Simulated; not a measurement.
fcc Ir was calculated with HSE06 (PAW).

An unreconstructed slab of the (110) face, kept at its r²SCAN geometry (HSE06 forces of up to 0.38 eV/Å remain), has 8 atoms, two equal faces of 10.455 Å² each and an energy of -95491.1499 eV. A bulk cell of 2 atoms with the same orientation and in-plane k mesh has -23873.8727 eV. Energies are extrapolated to zero smearing.

Numerical settings: plane-wave cutoff 500 eV, 8×10×1 k mesh (along the axes of the cell as run), Fermi–Dirac smearing 0.1 eV, scalar-relativistic PAW data made under PBE.

Worked out: γ = (E_slab − N E_bulk per atom)/2A = [-95491.1499 − 8 × (-23873.8727/2)]/(2 × 10.455) = 0.2076 eV/Å². With 16.022 J/m² per eV/Å² this is 3.33 J/m², or 2.17 eV per surface cell and face.

Note: exact exchange on metals is sensitive to the k mesh and can open a false gap; the run warned that the count of filled bands differs between k points; the run warned that its SCF threshold was loose for the stress; the run warned that its exchange threshold was loose for the stress.

The program is a first-principles code.
